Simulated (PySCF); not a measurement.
Gas-phase reaction: 2 Al(CH3)2NH2 + 2 H ⇌ 2 AlH3.NH3 + C4H6 (cyclic)

Computed with PySCF and rigid-rotor harmonic-oscillator thermochemistry at 1 bar. † marks an energy on the PBE0/def2-TZVP geometry and frequencies; other levels use their own. CCSD(T) freezes the core. 6-31G* has spherical d functions here. Open shells (unrestricted): H (multiplicity 2); the rest are closed-shell singlets. B3LYP is the form with VWN-RPA correlation. Adducts (AlH3.NH3) have no counterpoise correction, and HF, PBE, BLYP, B3LYP and PBE0 lack dispersion. Methyl groups turn as free rotors in Al(CH3)2NH2. Al(CH3)2NH2, AlH3.NH3: computed as isolated molecules; such fragments, hydroxides, amides, oligomers or adducts are transient or little studied in the gas. CCSD(T) isn't extrapolated to the basis-set limit. The harmonic model lacks anharmonicity and excited electronic states, which grow with temperature; levels with a mode under 35 cm⁻¹ are left out.

ΔH° and ΔS° at 298 K: B3LYP/6-31G* -122 kJ, -116 J/K; CCSD(T)/def2-SVP† -130 kJ, -117 J/K; HF/6-31G* -35 kJ, -112 J/K; PBE/def2-SVP -102 kJ, -119 J/K; PBE0/def2-SVP† -95 kJ, -117 J/K.

Question: With the heat capacities included, give log10 K (1 bar) at 500, 600, 1000, 1800, 2500 K from B3LYP/6-31G*, CCSD(T)/def2-SVP†, HF/6-31G*, PBE/def2-SVP, PBE0/def2-SVP†.

Answer: 
```tsv
T (K)	B3LYP/6-31G*	CCSD(T)/def2-SVP†	HF/6-31G*	PBE/def2-SVP	PBE0/def2-SVP†
500	6.5	7.3	-2.5	4.3	3.6
600	4.3	4.8	-3.2	2.3	1.8
1000	-0.4	-0.1	-4.8	-1.6	-1.9
1800	-3.4	-3.3	-5.9	-4.2	-4.3
2500	-4.4	-4.4	-6.3	-5.0	-5.1
```
